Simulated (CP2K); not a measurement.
# CF+ (SMILES [C+]F) at PM6

What is the vertical ionisation energy of CF+ at PM6? 

The results are computed with CP2K 2026.2.

5 further runs of the same task are left out: 2 that didn't finish, 3 set aside as unsound or not needed.

### Step 1. The structure to begin with

CF+: 2 atoms, total charge +1, spin state singlet. SMILES: `[C+]F`. Geometry: relaxed at PBE0-D4/def2-TZVP.

Bond lengths: C1–F2 1.153 Å.

### Step 2. The energy at PM6

The input, calc.inp:

```
&GLOBAL
 PROJECT calc
 RUN_TYPE ENERGY
 PRINT_LEVEL MEDIUM
&END GLOBAL
&FORCE_EVAL
 METHOD Quickstep
 &DFT
  CHARGE 1
  &QS
   METHOD PM6
   EPS_DEFAULT 1.0E-10
   &SE
    &COULOMB
     CUTOFF [angstrom] 50
     RC_RANGE [angstrom] 0
    &END COULOMB
    &EXCHANGE
     CUTOFF [angstrom] 50
     RC_RANGE [angstrom] 0
    &END EXCHANGE
   &END SE
  &END QS
  &POISSON
   PERIODIC NONE
   POISSON_SOLVER ANALYTIC
  &END POISSON
  &SCF
   SCF_GUESS ATOMIC
   EPS_SCF 1.0E-07
   MAX_SCF 100
   ADDED_MOS 4
   &DIAGONALIZATION
    ALGORITHM STANDARD
   &END DIAGONALIZATION
   &MIXING
    METHOD DIRECT_P_MIXING
    ALPHA 0.4
   &END MIXING
  &END SCF
  &PRINT
   &MOMENTS
    PERIODIC F
    REFERENCE COM
    MAX_MOMENT 1
   &END MOMENTS
   &MO ON
    ENERGIES T
    OCCUPATION_NUMBERS T
    NDIGITS 6
    &EACH
     QS_SCF 0
    &END EACH
    ADD_LAST NUMERIC
   &END MO
   &HIRSHFELD OFF
   &END HIRSHFELD
  &END PRINT
 &END DFT
 &SUBSYS
  &CELL
   ABC 11 10.3 10.5
   PERIODIC NONE
  &END CELL
  &COORD
   UNIT bohr
   C      0.9302555    -0.3039247     0.4784220
   F     -0.9302555     0.3039247    -0.4784220
  &END COORD
  &TOPOLOGY
   &CENTER_COORDINATES
   &END CENTER_COORDINATES
  &END TOPOLOGY
 &END SUBSYS
&END FORCE_EVAL
```

On the command line:

```
$ OMP_NUM_THREADS=1 cp2k.psmp -i calc.inp > calc.out 2>&1
```

Log:

```text
CP2K| version string:                                       CP2K version 2026.2
[...]
 GLOBAL| Method name                                                        CP2K
[...]
 GLOBAL| Run type                                                         ENERGY
[...]
 *** WARNING in qs_environment.F:2210 :: More added MOs requested than     ***
 *** available. The full set of unoccupied MOs will be used. Use           ***
 *** 'ADDED_MOS -1' to always use all available MOs and to get rid of this ***
[...]
                             - Atoms:                                          2
[...]
                             - Spherical basis functions:                      8
[...]
 Number of electrons:                                                         10
[...]
     1 P_Mix/Diag. 0.40E+00    0.0     1.05747041       -19.2515512202 -1.93E+01
[...]
    16 DIIS/Diag.  0.25E-07    0.0     0.00000004       -21.3475784916 -3.51E-12
  *** SCF run converged in    16 steps ***
  Core-core repulsion energy [eV]:                            263.27373809331880
  Core Hamiltonian energy [eV]:                              -935.67300874843727
  Two-electron integral energy [eV]:                          183.00423582184763
  Electronic energy [eV]:                                    -844.17089083751353
  Total energy [eV]:                                         -580.89715274419461
  Atomic reference energy [eV]:                               591.58880305051935
  Heat of formation [kcal/mol]:                               246.55533282547140
[...]
 SE_DIPOLE| Moment [Debye]         -1.79109104       0.58516913      -0.92114194
 SE_DIPOLE| Derivative [a.u.]       0.00000000       0.00000000       0.00000000
 ENERGY| Total FORCE_EVAL ( QS ) energy [hartree]            -21.347578491647848
[...]
```

Wall time 1.2 s (1 thread of Intel Xeon at 2.70GHz, shared host); peak memory 0.19 GiB.

### Step 3. Doublet [CF]2+

The input, run.inp:

```
&GLOBAL
  PROJECT_NAME run
  RUN_TYPE ENERGY
  PRINT_LEVEL MEDIUM
&END GLOBAL
&FORCE_EVAL
  METHOD QUICKSTEP
  &DFT
    CHARGE 2
    MULTIPLICITY 2
    SPIN_POLARIZED T
    &QS
      METHOD PM6
      EPS_DEFAULT 1.0E-10
      &SE
        &COULOMB
          CUTOFF [angstrom] 50
          RC_RANGE [angstrom] 0
        &END COULOMB
        &EXCHANGE
          CUTOFF [angstrom] 50
          RC_RANGE [angstrom] 0
        &END EXCHANGE
      &END SE
    &END QS
    &POISSON
      PERIODIC NONE
      POISSON_SOLVER ANALYTIC
    &END POISSON
    &SCF
      SCF_GUESS ATOMIC
      EPS_SCF 1.0E-07
      MAX_SCF 100
      ADDED_MOS 4
      &DIAGONALIZATION
        ALGORITHM STANDARD
      &END DIAGONALIZATION
      &MIXING
        METHOD DIRECT_P_MIXING
        ALPHA 0.4
      &END MIXING
    &END SCF
    &PRINT
      &MOMENTS
        PERIODIC F
        REFERENCE COM
        MAX_MOMENT 1
      &END MOMENTS
      &MO ON
        ENERGIES T
        OCCUPATION_NUMBERS T
        NDIGITS 6
        &EACH
          QS_SCF 0
        &END EACH
        ADD_LAST NUMERIC
      &END MO
      &HIRSHFELD OFF
      &END HIRSHFELD
    &END PRINT
  &END DFT
  &SUBSYS
    &CELL
      ABC [angstrom] 11 10.3 10.5
      PERIODIC NONE
    &END CELL
    &COORD
      UNIT bohr
      C      0.9302555    -0.3039247     0.4784220
      F     -0.9302555     0.3039247    -0.4784220
    &END COORD
    &TOPOLOGY
      &CENTER_COORDINATES
      &END CENTER_COORDINATES
    &END TOPOLOGY
  &END SUBSYS
&END FORCE_EVAL
```

On the command line:

```
$ OMP_NUM_THREADS=1 cp2k.psmp run.inp > run.out
```

Log:

```text
CP2K| version string:                                       CP2K version 2026.2
[...]
 GLOBAL| Method name                                                        CP2K
[...]
 GLOBAL| Run type                                                         ENERGY
[...]
 *** WARNING in qs_environment.F:2210 :: More added MOs requested than     ***
 *** available. The full set of unoccupied MOs will be used. Use           ***
 *** 'ADDED_MOS -1' to always use all available MOs and to get rid of this ***
[...]
                             - Atoms:                                          2
[...]
                             - Spherical basis functions:                      8
[...]
 Number of electrons:                                                          5
[...]
     1 P_Mix/Diag. 0.40E+00    0.0     0.61893720       -18.1782216921 -1.82E+01
[...]
    18 DIIS/Diag.  0.83E-07    0.0     0.00000010       -20.5219390644 -3.52E-13
  *** SCF run converged in    18 steps ***
  Core-core repulsion energy [eV]:                            263.27373809331880
  Core Hamiltonian energy [eV]:                              -867.91716078216484
  Two-electron integral energy [eV]:                           92.42612265401551
  Electronic energy [eV]:                                    -821.70409945515712
  Total energy [eV]:                                         -558.43036136183844
  Atomic reference energy [eV]:                               591.58880305051935
  Heat of formation [kcal/mol]:                               764.65189117628688
[...]
 SE_DIPOLE| Moment [Debye]         -4.01087287       1.31039627      -2.06275568
 SE_DIPOLE| Derivative [a.u.]       0.00000000       0.00000000       0.00000000
 ENERGY| Total FORCE_EVAL ( QS ) energy [hartree]            -20.521939064385016
[...]
```

Run time: 1.3 s. Hardware: 1 thread of Intel Xeon at 2.70GHz, shared host; peak memory 0.19 GiB.

### Step 4. Results

At PM6:

| quantity | value |
| --- | --- |
| singlet CF+: total energy | -21.34758 Eh |
| singlet CF+: HOMO energy | -22.70 eV |
| singlet CF+: LUMO energy | -8.19 eV |
| singlet CF+: HOMO–LUMO gap | 14.51 eV |
| singlet CF+: heat of formation | 246.6 kcal/mol |
| doublet [CF]2+: total energy | -20.52194 Eh |
| doublet [CF]2+: HOMO energy (highest over α and β) | -32.71 eV |
| doublet [CF]2+: LUMO energy (lowest over α and β) | -22.22 eV |
| doublet [CF]2+: heat of formation | 764.7 kcal/mol |
| vertical ionisation energy (to the doublet dication) | 22.467 eV |

The vertical ionisation energy comes to 22.47 eV (2168 kJ/mol).
